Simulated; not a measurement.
Input for the program: R-CCSD(T)/aug-cc-pV(D+d)Z on CH4S (SMILES CS) with ghost functions, monomers drawn apart or pushed together. Files ending in .json are basis or fitting sets from the Basis Set Exchange.

Input:
```yaml
crystal:
  periodic: [false, false, false]
  atoms:
    - {symbol: C, position_ang: [0.90984488, 0.76385861, 6.08480681]}
    - {symbol: S, position_ang: [0.31702466, -0.86268058, 5.51264263]}
    - {symbol: H, position_ang: [0.22104007, 1.55603003, 5.79863093]}
    - {symbol: H, position_ang: [0.95694315, 0.71370931, 7.17129550]}
    - {symbol: H, position_ang: [1.90448172, 0.97761681, 5.69893129]}
    - {symbol: H, position_ang: [0.33329855, -0.58337420, 4.19552530]}
basis:
  gaussian:
    orbitals: aug-cc-pV_D+d_Z.json
    ghost_atoms:
      - {symbol: O, position_ang: [0.26080224, -0.08704100, 0.28512645]}
      - {symbol: H, position_ang: [0.83101260, -0.70921163, -0.17930911]}
      - {symbol: H, position_ang: [-0.61837091, -0.21400304, -0.08751087]}
magnetization: {spin_polarized: false}
correlation: {method: ccsd_t, electrons: outside_noble_gas}
scf: {lower_state_search: off}
```

The log:

```
WARN dft: RAYON_NUM_THREADS=1 ignored (pool sized by the plan → 1); use --threads N
Functional definition: HF
these checks for a lower state are left out or cut short: stability, starts, cluster_reference, orbital_swaps, neighbouring_geometries, increment
integrals: 0.26 GiB planned
1181 factors; integrals over basis functions are off by at most 1.1e-3 eV
mean field: 0.27 GiB planned
mean field evaluation 1: about -11910.1344 eV, gradient 2.0e1 eV
mean field evaluation 2: about -11910.1344 eV, gradient 2.0e1 eV
mean field evaluation 4: about -11911.3375 eV, gradient 2.3e0 eV
mean field evaluation 8: about -11911.3609 eV, gradient 9.7e-5 eV
mean field -11911.36094027 eV, -437.7344407445 hartree, gradient 1.1e-6 eV, S^2 0.000000; 0 other end points of the search recorded, 0 dependent functions left out
6 core orbitals not correlated
reference -11911.36094027 eV, -437.7344407445 hartree; 7, 7 occupied and 119, 119 virtual orbitals, 1181 factors
second order -8.26333931 eV of doubles, -0.00000000 eV of singles
coupled cluster: 0.70 GiB planned
cycle   1  -8.95802156 eV  change   -6.9e-1 eV  update   6.4e-2
cycle   2  -9.22357857 eV  change   -2.7e-1 eV  update   2.0e-2
cycle   3  -9.25029817 eV  change   -2.7e-2 eV  update   5.7e-3
cycle   4  -9.25021326 eV  change    8.5e-5 eV  update   1.6e-3
cycle   5  -9.24995558 eV  change    2.6e-4 eV  update   4.0e-4
cycle   6  -9.24991136 eV  change    4.4e-5 eV  update   1.4e-4
cycle   7  -9.24992170 eV  change   -1.0e-5 eV  update   4.3e-5
cycle   8  -9.24992626 eV  change   -4.6e-6 eV  update   1.6e-5
perturbative correction -0.29784983 eV, -0.0109457793 hartree
Total energy: -11920.90871636 eV, -438.0853150441 hartree
Checks for a lower state left out: stability, starts, cluster_reference, orbital_swaps, neighbouring_geometries, increment
```

Self-consistency was reached.

Cost: around 7 core-seconds (rough).
